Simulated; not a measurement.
C₂H₂S₂ (`S=C1CS1`). Total charge 0; spin multiplicity 1. Geometry: relaxed with PBE0-D4/def2-TZVP.

```xyz
6

S     0.219   -0.273   -2.266
C    -0.214   -0.064   -0.747
C     0.244    0.048    0.631
S    -1.555    0.177    0.300
H     0.737    0.965    0.939
H     0.569   -0.854    1.142
```

What is the dipole moment at r2SCAN/def2-TZVPP? (Best estimate.)

The program gave: 2.45 D, with components (0.43, 0.23, 2.40) D in this frame, pointing from negative to positive charge.

And with PBE, B3LYP, ωB97M-V? (An estimate is asked.)

Computed: PBE 2.32 D, B3LYP 2.39 D, ωB97M-V 2.37 D.

Give the Mulliken charges with r2SCAN, ωB97M-V, B3LYP in def2-TZVPP. (Estimate.)

The calculation gave: 
```tsv
atom	r2SCAN	ωB97M-V	B3LYP
S1	-0.17	-0.14	-0.18
C2	0.00	-0.01	0.03
C3	0.00	-0.14	-0.09
S4	-0.01	0.02	-0.01
H5	0.09	0.13	0.12
H6	0.09	0.13	0.12
```

B3LYP here is the variant with VWN-RPA as its local correlation; programs differ in this.

Wall times of runs on this molecule (6 atoms): PBE0-D4/def2-TZVPP single point, 2.4 s; PBE0-D4/def2-TZVP vibrational analysis, 63 s. They ran on 2 threads of Arm Neoverse V2. The hosts were shared with other jobs. The program was a development build.
